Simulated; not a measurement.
in.yaml

```yaml
crystal:
  periodic: [false, false, false]
  atoms:
    - {symbol: Mo, position_ang: [0.000000, 0.000000, 0.000000]}
    - {symbol: O, position_ang: [0.000000, 0.000000, 1.989800]}
basis:
  gaussian: {orbitals: def2-TZVPP}
total_charge: 1
magnetization: {spin_polarized: true, initial_magnetization: 7}
hamiltonian: {xc: {name: wB97M-V}}
output: {orbitals: {seedname: orbitals}}
```

```sh
$ dft run in.yaml --threads 1 --pin off --events-out ev --progress --plain --max-ram 3968MiB --backend cpu
```

(1) Roughly how long does this take on 1 thread of AMD EPYC 7R13, shared host, and how much host memory?

```
  # Of w^i u^j: cxij and so on, Table III.
  gx(w, u) = 1 - cx + cx01*u + cx10*w
  gss(w, u) = css00 + css04*u^4 + css10*w + css20*w^2 + css43*w^4*u^3
  gos(w, u) = cos00 + cos10*w + (cos20 + cos21*u)*w^2 + (cos60 + cos61*u)*w^6
      + integral(e_c_pw_mod_opposite_spin*gos(b97_w_opposite, b97_u_opposite)) + vv10(b, c)
477 factors; their error is unknown
100 factors; integrals over basis functions are off by at most 1.3e-4 eV
mean field evaluation 1: about -3884.0596 eV, gradient 2.5e1 eV
mean field evaluation 2: about -3885.5521 eV, gradient 1.2e1 eV
mean field evaluation 4: about -3886.0965 eV, gradient 7.8e-1 eV
mean field evaluation 8: about -3886.1830 eV, gradient 1.6e-1 eV
mean field evaluation 16: about -3886.1834 eV, gradient 2.8e-5 eV
mean field -3886.18337736 eV, -142.8146049682 hartree, gradient 1.2e-5 eV, S^2 15.753696; 1 other end points of the search recorded, 0 dependent functions left out
reference -3886.18342630 eV, -142.8146067666 hartree; 14, 7 occupied and 73, 80 virtual orbitals, 477 factors
Total energy: -3886.18342630 eV, -142.8146067666 hartree
```

Answers

(1) 16 s wall and 0.33 GiB.
